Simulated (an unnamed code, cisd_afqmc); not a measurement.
System: PH$_{2}$, charge 0, doublet. PH2 (SMILES [PH2], doublet).
wB97X-D3(BJ)/def2-SVP geometry:
```
P
H 1 1.4289
H 1 1.4289 2 91.93
```
Charge 0, spin multiplicity 2.

Total energies in cc-pV(T+d)Z, 7 correlated electrons, 5 frozen orbitals. Radicals and triplets start from unrestricted determinants; spin-orbit coupling is neglected. Correlated methods leave the cores frozen. No relativity. AFQMC is phaseless with a CISD trial state; ± is one standard error, without the phaseless bias. Outlying blocks are dropped, and bars are widened where a walk drifts. Over all cases where full CI ran beside it in this data, AFQMC minus full CI had a median of +0.1 mEh and passed +0.4 mEh in a tenth of the cases.

```tsv
method	program	energy (Eh)	minus AFQMC/CISD (mEh)
HF	unnamed code	-341.88859	170.7 ± 0.1
MP2	unnamed code	-342.02580	33.4 ± 0.1
CCSD	unnamed code	-342.05289	6.4 ± 0.1
CCSD(T)	unnamed code	-342.05849	0.8 ± 0.1
AFQMC/CISD	cisd_afqmc	-342.0592 ± 0.0001	0.0
```

The unnamed code is a program for electronic structure.
